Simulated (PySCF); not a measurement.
Isomers of C4H6O.

All values: PBE0/def2-SVPD (PySCF) at PBE0-D3(BJ)/def2-SVP geometries, gas phase, one conformer each. Core orbitals are frozen in the response; Δα² is half the sum of the squared differences of the principal polarisabilities.

Question: Rank by polarisability anisotropy Δα, highest first.
A. `[O:1]=[CH:2][CH:3]1[CH2:4][CH2:5]1` with O1–C2–C3–C4 145°
B. `[CH:1]#[C:2][CH2:3][CH2:4][OH:5]` with C2–C3–C4–O5 179°, C3–C4–O5–H 179°
C. `C1=CCOC1`
D. `[CH2:1]=[CH:2][CH2:3][CH:4]=[O:5]` with C1–C2–C3–C4 -132°, C2–C3–C4–O5 -4°
E. `[CH3:1][O:2][CH:3]1[CH:4]=[CH:5]1` with C1–O2–C3–C4 -150°

Answer: B (4.27 Å³), D (3.36 Å³), C (3.04 Å³), A (2.71 Å³), E (2.31 Å³).

Question: Rank by HOMO–LUMO gap, highest first.
A. `[O:1]=[CH:2][CH:3]1[CH2:4][CH2:5]1` with O1–C2–C3–C4 145°
B. `[CH3:1][O:2][CH:3]1[CH:4]=[CH:5]1` with C1–O2–C3–C4 -150°
C. `[CH:1]#[C:2][CH2:3][CH2:4][OH:5]` with C2–C3–C4–O5 179°, C3–C4–O5–H 179°
D. `O1CC=CC1`

Answer: C (8.25 eV), B (7.15 eV), D (6.99 eV), A (6.77 eV).

Question: Rank by vertical ionisation energy (ΔSCF), highest first.
A. `[CH2:1]=[CH:2][CH2:3][CH:4]=[O:5]` with C1–C2–C3–C4 -132°, C2–C3–C4–O5 -4° (3-butenal)
B. `[O:1]=[CH:2][CH:3]1[CH2:4][CH2:5]1` with O1–C2–C3–C4 145°
C. `C1=CCOC1`
D. `[CH:1]#[C:2][CH2:3][CH2:4][OH:5]` with C2–C3–C4–O5 179°, C3–C4–O5–H 179° (3-butyn-1-ol)

Answer: D (9.98 eV), B (9.73 eV), A (9.55 eV), C (8.94 eV).

All values together:

```json
{"SMILES": "COC1C=C1", "μ (D)": "1.32", "HOMO (eV)": "-7.29", "LUMO (eV)": "-0.14", "α (Å³)": "7.51", "Δα (Å³)": "2.31", "ΔSCF removal energy (eV)": "9.47"}
{"SMILES": "C=CCC=O", "μ (D)": "2.73", "HOMO (eV)": "-7.48", "LUMO (eV)": "-0.83", "α (Å³)": "7.87", "Δα (Å³)": "3.36", "ΔSCF removal energy (eV)": "9.55"}
{"SMILES": "C#CCCO", "μ (D)": "1.46", "HOMO (eV)": "-7.77", "LUMO (eV)": "0.48", "α (Å³)": "7.83", "Δα (Å³)": "4.27", "ΔSCF removal energy (eV)": "9.98"}
{"SMILES": "O=CC1CC1", "μ (D)": "3.49", "HOMO (eV)": "-7.46", "LUMO (eV)": "-0.70", "α (Å³)": "7.46", "Δα (Å³)": "2.71", "ΔSCF removal energy (eV)": "9.73"}
{"SMILES": "C1=CCOC1", "μ (D)": "1.60", "HOMO (eV)": "-6.77", "LUMO (eV)": "0.22", "α (Å³)": "7.41", "Δα (Å³)": "3.04", "ΔSCF removal energy (eV)": "8.94"}
```

Conformers: `[CH3:1][O:2][CH:3]1[CH:4]=[CH:5]1` with C1–O2–C3–C4 -150°; `[CH2:1]=[CH:2][CH2:3][CH:4]=[O:5]` with C1–C2–C3–C4 -132°, C2–C3–C4–O5 -4°; `[CH:1]#[C:2][CH2:3][CH2:4][OH:5]` with C2–C3–C4–O5 179°, C3–C4–O5–H 179°; `[O:1]=[CH:2][CH:3]1[CH2:4][CH2:5]1` with O1–C2–C3–C4 145°.

Question: By how much does the ΔSCF value exceed −ε(HOMO) over the species that have both?

Answer: By 2.07 to 2.27 eV, 2.18 eV on average, over 5 species.

Time and hardware: 5 timed runs behind this (TDDFT PBE0/def2-SVPD; inputs of 11 atoms) took 17 to 65 s of wall time each (median 62 s), on one thread of Arm Neoverse V2 or Intel Xeon Platinum 8375C (where recorded). Some hosts were shared with other jobs, which can slow a run.
